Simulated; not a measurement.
Geometry (Å), basis def2-TZVP:
```xyz
5

F     -0.01702    -1.02161    -0.82888
C     -0.01160    -0.01050     0.03732
F     -0.17331     1.11655    -0.72101
F     -0.96379    -0.06559     0.84381
F      1.18361     0.02398     0.59305
```

Output of a run of the program:

```
WARN dft: RAYON_NUM_THREADS=1 ignored (pool sized by the plan → 1); use --threads N
Functional definition: B3LYP
integrals: 0.05 GiB planned
804 factors; their error is unknown
mean field: 0.72 GiB planned
mean field evaluation 1: about -11903.3931 eV, gradient 2.5e1 eV
mean field evaluation 2: about -11901.9082 eV, gradient 3.4e1 eV
mean field evaluation 4: about -11905.5864 eV, gradient 1.2e0 eV
mean field evaluation 8: about -11905.5902 eV, gradient 2.8e-2 eV
mean field evaluation 16: about -11905.6239 eV, gradient 2.5e-4 eV
mean field -11905.62394226 eV, -437.5236099564 hartree, gradient 4.8e-5 eV, S^2 0.750286; 0 other end points of the search recorded, 0 dependent functions left out
the calculation of the forces begins
reference -11905.62413493 eV, -437.5236170367 hartree; 22, 21 occupied and 133, 134 virtual orbitals, 804 factors
relax step   1: F+E_penalty+E_count = -11905.70661423 eV  Δ(F+E_penalty+E_count) = +0.000e0 eV  max|allowed force component| = 3.038e0 eV/Å  Δτ_max = 0.0000 Å  (31 SCF iters, accepted)
these checks for a lower state are left out or cut short: starts, cluster_reference, orbital_swaps, neighbouring_geometries, increment
integrals: 0.05 GiB planned
804 factors; their error is unknown
mean field: 0.72 GiB planned
mean field -11905.81807346 eV, -437.5307441465 hartree, gradient 1.6e-5 eV, S^2 0.750313; 0 other end points of the search recorded, 0 dependent functions left out
the calculation of the forces begins
reference -11905.81826509 eV, -437.5307511886 hartree; 22, 21 occupied and 133, 134 virtual orbitals, 804 factors
relax step   2: F+E_penalty+E_count = -11905.90049313 eV  Δ(F+E_penalty+E_count) = -1.939e-1 eV  max|allowed force component| = 1.778e0 eV/Å  Δτ_max = 0.0305 Å  (34 SCF iters, accepted)
these checks for a lower state are left out or cut short: starts, cluster_reference, orbital_swaps, neighbouring_geometries, increment
integrals: 0.05 GiB planned
804 factors; their error is unknown
mean field: 0.71 GiB planned
mean field evaluation 32: about -11906.9861 eV, gradient 9.3e-5 eV
mean field -11906.98613946 eV, -437.5736697802 hartree, gradient 2.4e-5 eV, S^2 0.752055; 0 other end points of the search recorded, 0 dependent functions left out
the calculation of the forces begins
reference -11906.98632337 eV, -437.5736765386 hartree; 22, 21 occupied and 133, 134 virtual orbitals, 804 factors
relax step   3: F+E_penalty+E_count = -11907.06704635 eV  Δ(F+E_penalty+E_count) = -1.167e0 eV  max|allowed force component| = 5.662e0 eV/Å  Δτ_max = 0.2000 Å  (45 SCF iters, accepted)
these checks for a lower state are left out or cut short: starts, cluster_reference, orbital_swaps, neighbouring_geometries, increment
integrals: 0.05 GiB planned
804 factors; their error is unknown
mean field: 0.69 GiB planned
mean field -11908.17555123 eV, -437.6173798562 hartree, gradient 9.6e-6 eV, S^2 0.753055; 0 other end points of the search recorded, 0 dependent functions left out
the calculation of the forces begins
reference -11908.17571108 eV, -437.6173857309 hartree; 22, 21 occupied and 133, 134 virtual orbitals, 804 factors
relax step   4: F+E_penalty+E_count = -11908.25550156 eV  Δ(F+E_penalty+E_count) = -1.188e0 eV  max|allowed force component| = 2.399e0 eV/Å  Δτ_max = 0.1975 Å  (40 SCF iters, accepted)
these checks for a lower state are left out or cut short: starts, cluster_reference, orbital_swaps, neighbouring_geometries, increment
integrals: 0.05 GiB planned
804 factors; their error is unknown
mean field: 0.69 GiB planned
mean field -11908.66859479 eV, -437.6354988732 hartree, gradient 1.4e-5 eV, S^2 0.753845; 0 other end points of the search recorded, 0 dependent functions left out
the calculation of the forces begins
reference -11908.66874950 eV, -437.6355045586 hartree; 22, 21 occupied and 133, 134 virtual orbitals, 804 factors
relax step   5: F+E_penalty+E_count = -11908.75444325 eV  Δ(F+E_penalty+E_count) = -4.989e-1 eV  max|allowed force component| = 1.188e0 eV/Å  Δτ_max = 0.1954 Å  (40 SCF iters, accepted)
these checks for a lower state are left out or cut short: starts, cluster_reference, orbital_swaps, neighbouring_geometries, increment
integrals: 0.05 GiB planned
804 factors; their error is unknown
mean field: 0.68 GiB planned
mean field -11908.74508788 eV, -437.6383099421 hartree, gradient 5.8e-6 eV, S^2 0.754232; 0 other end points of the search recorded, 0 dependent functions left out
the calculation of the forces begins
reference -11908.74524279 eV, -437.6383156352 hartree; 22, 21 occupied and 133, 134 virtual orbitals, 804 factors
relax step   6: F+E_penalty+E_count = -11908.83089044 eV  Δ(F+E_penalty+E_count) = -7.645e-2 eV  max|allowed force component| = 5.839e-1 eV/Å  Δτ_max = 0.0801 Å  (36 SCF iters, accepted)
these checks for a lower state are left out or cut short: starts, cluster_reference, orbital_swaps, neighbouring_geometries, increment
integrals: 0.05 GiB planned
804 factors; their error is unknown
mean field: 0.69 GiB planned
mean field evaluation 64: about -11908.7547 eV, gradient 2.7e-5 eV
mean field -11908.75469315 eV, -437.6386629295 hartree, gradient 2.7e-5 eV, S^2 0.754330; 0 other end points of the search recorded, 0 dependent functions left out
the calculation of the forces begins
reference -11908.75484787 eV, -437.6386686154 hartree; 22, 21 occupied and 133, 134 virtual orbitals, 804 factors
relax step   7: F+E_penalty+E_count = -11908.84057080 eV  Δ(F+E_penalty+E_count) = -9.680e-3 eV  max|allowed force component| = 3.116e-1 eV/Å  Δτ_max = 0.0736 Å  (34 SCF iters, accepted)
these checks for a lower state are left out or cut short: starts, cluster_reference, orbital_swaps, neighbouring_geometries, increment
integrals: 0.05 GiB planned
804 factors; their error is unknown
mean field: 0.69 GiB planned
mean field -11908.76157854 eV, -437.6389159628 hartree, gradient 5.4e-5 eV, S^2 0.754532; 0 other end points of the search recorded, 0 dependent functions left out
the calculation of the forces begins
reference -11908.76173365 eV, -437.6389216631 hartree; 22, 21 occupied and 133, 134 virtual orbitals, 804 factors
relax step   8: F+E_penalty+E_count = -11908.84729053 eV  Δ(F+E_penalty+E_count) = -6.720e-3 eV  max|allowed force component| = 2.171e-1 eV/Å  Δτ_max = 0.1011 Å  (35 SCF iters, accepted)
these checks for a lower state are left out or cut short: starts, cluster_reference, orbital_swaps, neighbouring_geometries, increment
integrals: 0.05 GiB planned
804 factors; their error is unknown
mean field: 0.69 GiB planned
mean field -11908.76841017 eV, -437.6391670207 hartree, gradient 5.5e-6 eV, S^2 0.754294; 0 other end points of the search recorded, 0 dependent functions left out
the calculation of the forces begins
reference -11908.76856505 eV, -437.6391727122 hartree; 22, 21 occupied and 133, 134 virtual orbitals, 804 factors
relax step   9: F+E_penalty+E_count = -11908.85454109 eV  Δ(F+E_penalty+E_count) = -7.251e-3 eV  max|allowed force component| = 1.976e-1 eV/Å  Δτ_max = 0.0535 Å  (36 SCF iters, accepted)
these checks for a lower state are left out or cut short: starts, cluster_reference, orbital_swaps, neighbouring_geometries, increment
integrals: 0.05 GiB planned
804 factors; their error is unknown
mean field: 0.69 GiB planned
mean field -11908.77150063 eV, -437.6392805930 hartree, gradient 5.0e-6 eV, S^2 0.754284; 0 other end points of the search recorded, 0 dependent functions left out
the calculation of the forces begins
reference -11908.77165622 eV, -437.6392863106 hartree; 22, 21 occupied and 133, 134 virtual orbitals, 804 factors
relax step  10: F+E_penalty+E_count = -11908.85771835 eV  Δ(F+E_penalty+E_count) = -3.177e-3 eV  max|allowed force component| = 3.289e-2 eV/Å  Δτ_max = 0.0492 Å  (36 SCF iters, accepted)
these checks for a lower state are left out or cut short: starts, cluster_reference, orbital_swaps, neighbouring_geometries, increment
integrals: 0.05 GiB planned
804 factors; their error is unknown
mean field: 0.69 GiB planned
mean field -11908.77198645 eV, -437.6392984465 hartree, gradient 1.4e-5 eV, S^2 0.754269; 0 other end points of the search recorded, 0 dependent functions left out
the calculation of the forces begins
reference -11908.77214205 eV, -437.6393041648 hartree; 22, 21 occupied and 133, 134 virtual orbitals, 804 factors
relax step  11: F+E_penalty+E_count = -11908.85829290 eV  Δ(F+E_penalty+E_count) = -5.746e-4 eV  max|allowed force component| = 2.729e-2 eV/Å  Δτ_max = 0.0144 Å  (35 SCF iters, accepted)
these checks for a lower state are left out or cut short: starts, cluster_reference, orbital_swaps, neighbouring_geometries, increment
integrals: 0.05 GiB planned
804 factors; their error is unknown
mean field: 0.69 GiB planned
mean field evaluation 96: about -11908.7721 eV, gradient 2.2e-1 eV
mean field -11908.77218954 eV, -437.6393059100 hartree, gradient 1.5e-5 eV, S^2 0.754271; 0 other end points of the search recorded, 0 dependent functions left out
the calculation of the forces begins
reference -11908.77234527 eV, -437.6393116330 hartree; 22, 21 occupied and 133, 134 virtual orbitals, 804 factors
relax step  12: F+E_penalty+E_count = -11908.85856031 eV  Δ(F+E_penalty+E_count) = -2.674e-4 eV  max|allowed force component| = 1.573e-2 eV/Å  Δτ_max = 0.0151 Å  (35 SCF iters, accepted)
these checks for a lower state are left out or cut short: starts, cluster_reference, orbital_swaps, neighbouring_geometries, increment
integrals: 0.05 GiB planned
804 factors; their error is unknown
mean field: 0.69 GiB planned
mean field -11908.77218553 eV, -437.6393057626 hartree, gradient 1.5e-5 eV, S^2 0.754264; 0 other end points of the search recorded, 0 dependent functions left out
the calculation of the forces begins
reference -11908.77234129 eV, -437.6393114865 hartree; 22, 21 occupied and 133, 134 virtual orbitals, 804 factors
relax step  13: F+E_penalty+E_count = -11908.85857554 eV  Δ(F+E_penalty+E_count) = -1.523e-5 eV  max|allowed force component| = 2.243e-3 eV/Å  Δτ_max = 0.0025 Å  (38 SCF iters, accepted)
these checks for a lower state are left out or cut short: starts, cluster_reference, orbital_swaps, neighbouring_geometries, increment
integrals: 0.05 GiB planned
804 factors; their error is unknown
mean field: 0.69 GiB planned
mean field -11908.77219005 eV, -437.6393059286 hartree, gradient 3.1e-5 eV, S^2 0.754266; 0 other end points of the search recorded, 0 dependent functions left out
the calculation of the forces begins
reference -11908.77234580 eV, -437.6393116524 hartree; 22, 21 occupied and 133, 134 virtual orbitals, 804 factors
relax step  14: F+E_penalty+E_count = -11908.85857609 eV  Δ(F+E_penalty+E_count) = -5.541e-7 eV  max|allowed force component| = 3.394e-4 eV/Å  Δτ_max = 0.0004 Å  (23 SCF iters, accepted)
integrals: 0.05 GiB planned
804 factors; their error is unknown
mean field: 0.69 GiB planned
mean field evaluation 128: about -11908.7722 eV, gradient 9.2e-4 eV
mean field -11908.77219005 eV, -437.6393059286 hartree, gradient 3.1e-5 eV, S^2 0.754266; 1 other end points of the search recorded, 0 dependent functions left out
the calculation of the forces begins
reference -11908.77234580 eV, -437.6393116524 hartree; 22, 21 occupied and 133, 134 virtual orbitals, 804 factors
Total energy: -11908.85873185 eV, -437.6424862810 hartree
Atom 0 at    -0.437508    -1.078901    -1.045402 Å, force     0.000224     0.000059     0.000185 eV/Å
Atom 1 at    -0.025988    -0.108254    -0.116826 Å, force    -0.000282     0.000339     0.000023 eV/Å
Atom 2 at    -0.175411     1.069735    -0.775160 Å, force     0.000279     0.000002    -0.000154 eV/Å
Atom 3 at    -0.989183    -0.130225     0.839816 Å, force     0.000082    -0.000259     0.000196 eV/Å
Atom 4 at     1.645976     0.290473     1.021868 Å, force    -0.000304    -0.000141    -0.000250 eV/Å
Dipole moment:    -0.756377    -0.077234    -0.438500 e Å
```

Problem. Write an input that produces this run.

Solution. This is not unique; one that fits is 
Input:
```yaml
crystal:
  periodic: [false, false, false]
  atoms:
    - {symbol: F, position_ang: [-0.01702285, -1.02160841, -0.82888300]}
    - {symbol: C, position_ang: [-0.01160425, -0.01050160, 0.03731995]}
    - {symbol: F, position_ang: [-0.17330827, 1.11654821, -0.72100665]}
    - {symbol: F, position_ang: [-0.96378893, -0.06559358, 0.84381278]}
    - {symbol: F, position_ang: [1.18361014, 0.02398456, 0.59305346]}
basis:
  gaussian:
    orbitals: def2-TZVP
hamiltonian:
  xc: b3lyp
  dispersion: d3bj
total_charge: -1
magnetization: {spin_polarized: true, initial_magnetization: 1}
relax: {f_tol: 0.002, max_steps: 150}
```
